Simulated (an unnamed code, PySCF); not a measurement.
System: C$_{4}$H$_{4}$O$_{2}$ (charge 0, singlet). SMILES: Oc1ccco1
Coordinates optimised at B3LYP-D3(BJ)/def2-TZVP (unnamed code):
```
C
O 1 1.3411
H 2 0.9655 1 108.98
O 1 1.3517 2 116.95 3 0.00
C 1 1.3553 2 131.44 3 -180.00
H 5 1.0750 1 126.56 2 0.00
C 4 1.3834 1 106.55 2 -180.00
C 7 1.3506 4 109.43 1 0.00
H 7 1.0737 8 134.83 5 -180.00
H 8 1.0769 7 126.02 9 0.00
```
Charge 0, spin multiplicity 1.


Property: enthalpy of formation at 298 K (from the atomisation energy, B3LYP-D3(BJ)/def2-TZVP harmonic zero-point and thermal terms from PySCF, and the atoms' enthalpies of formation in the G2/97 table; no spin-orbit terms, and no core term in the frozen-core levels), in kcal/mol. Cores are frozen in the correlated levels unless marked. Open shells are spin-unrestricted. No spin-orbit coupling. No relativistic terms. The coupled-cluster limit lacks core correlation, which all-electron functionals hold. CBS(X,Y): correlation extrapolated as X^-3; Hartree-Fock from the larger set.

| level | program | enthalpy of formation at 298 K (kcal/mol) |
|---|---|---|
| HF/cc-pVDZ | unnamed code | 304.4 |
| PBE-D4/def2-TZVPD | unnamed code + dftd4 | -98.5 |
| r2SCANh-D4/def2-TZVPD | unnamed code + dftd4 | -46.5 |
| B2GP-PLYP-D4/def2-TZVPD | unnamed code + dftd4 | -36.2 |
| MP2/aug-cc-pVDZ | unnamed code | -7.9 |
| CCSD/cc-pVDZ | unnamed code | 61.0 |
| CCSD/cc-pVTZ | unnamed code | 8.9 |
| CCSD/cc-pVQZ | unnamed code | -8.1 |
| CCSD(T)/cc-pwCVTZ | unnamed code | -17.1 |
| CCSD(T)/CBS(aug-cc-pVTZ,aug-cc-pVQZ) | unnamed code | -47.0 |
